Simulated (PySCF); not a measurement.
Species: C₄H₅FO.
Atom-mapped SMILES: `[O:1]=[C:2]=[CH:3][CH2:4][CH2:5][F:6]` (hydrogens: H7 on C3; H8, H9 on C4; H10, H11 on C5)

The geometry is computed with GFN2-xTB (gas phase).

Task: List the bond lengths, angles and torsions at this level.

Result: 
```csv
bond,length (Å)
O1=C2,1.164
C2=C3,1.292
C3–C4,1.508
C4–C5,1.527
C5–F6,1.373
C3–H7,1.078
"C4–H8, C4–H9",1.091
"C5–H10, C5–H11",1.095
```

Bonds in one row agree within 0.01 Å and their mean is given. A selection of angles:
```csv
angle,degrees
O1–C2–C3,178.7
C2–C3–C4,124.4
C2–C3–H7,118.7
C4–C3–H7,116.7
C3–C4–C5,111.3
C3–C4–H8,109.2
C5–C4–H8,108.6
C5–C4–H9,108.3
H8–C4–H9,108.9
C4–C5–F6,110.3
C4–C5–H10,111.1
F6–C5–H10,106.6
H10–C5–H11,110.2
```

Dihedral angles: C2–C3–C4–C5 110° (anticlinal); C3–C4–C5–F6 64° (synclinal). The mirror-image conformer, all signs reversed, is as good.

Of the pairs four or more bonds apart, F6···H7 is among the closest relative to their van der Waals radii: 2.77 Å, 104 % of the sum of Bondi's values. The C–C distances run from 1.292 Å (C2=C3, drawn double) to 1.527 Å (C4–C5, drawn single), a spread of 0.235 Å.

Point group: C1 (no symmetry element, even within 0.4 Å). No frequency check. One conformer, not necessarily the lowest.

The TDDFT B3LYP/def2-SVPD run behind this (11 atoms in its input) took 17 s of wall time on one thread (processor not recorded).
